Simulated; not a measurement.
Reaction: CH4N (SMILES [CH2]N, doublet) → CH4N- (SMILES [CH2-]N) (an electron is taken up)
Each species at its own B3LYP-D3(BJ)/def2-TZVP minimum.

Total energies in hartree. Open shells are spin-unrestricted; no spin-orbit coupling. Cores are frozen in correlated methods. No relativity.

| species | HF/aug-cc-pVTZ | CCSD(T)/aug-cc-pVTZ | HF/aug-cc-pVQZ | CCSD(T)/aug-cc-pVQZ | CCSD(T)/aug-cc-pVDZ | CCSDT(Q)/aug-cc-pVDZ |
|---|---|---|---|---|---|---|
| 1: CH4N (SMILES N[CH2], doublet) | -94.63306 | -95.04770 | -94.63896 | -95.07205 | -94.95952 | -94.96082 |
| 2: CH4N- (SMILES N[CH2-]) | -94.55979 | -95.02660 | -94.56550 | -95.05117 | -94.93712 | -94.93869 |

**Question.** Work out the adiabatic electron affinity (0 K, harmonic B3LYP-D3(BJ) zero-point energies), positive where energy is released in eV: take Hartree-Fock from aug-cc-pVQZ, extrapolate the CCSD(T) correlation energy as X^-3 (X = 3, 4), and add CCSDT(Q) - CCSD(T) in aug-cc-pVDZ. The further terms named in the bracket sum to +0.00284 hartree. 1 hartree = 27.211 eV.

**Answer.** 
Species 1: correlation (64·(-0.43309) - 27·(-0.41464))/37 = -0.44655; step -0.00130; E1 = -94.63896 + (-0.44655) + (-0.00130) = -95.08681
Species 2: correlation (64·(-0.48567) - 27·(-0.46681))/37 = -0.49943; step -0.00157; E2 = -94.56550 + (-0.49943) + (-0.00157) = -95.06650
+1·E1 -1·E2 +0.00284 = -0.01747 hartree = -0.48 eV.
The negative sign means that the anion lies above the radical plus a free electron and is not stable against electron loss. Its energy is that of a metastable state held by the finite basis, so the value is only an estimate.
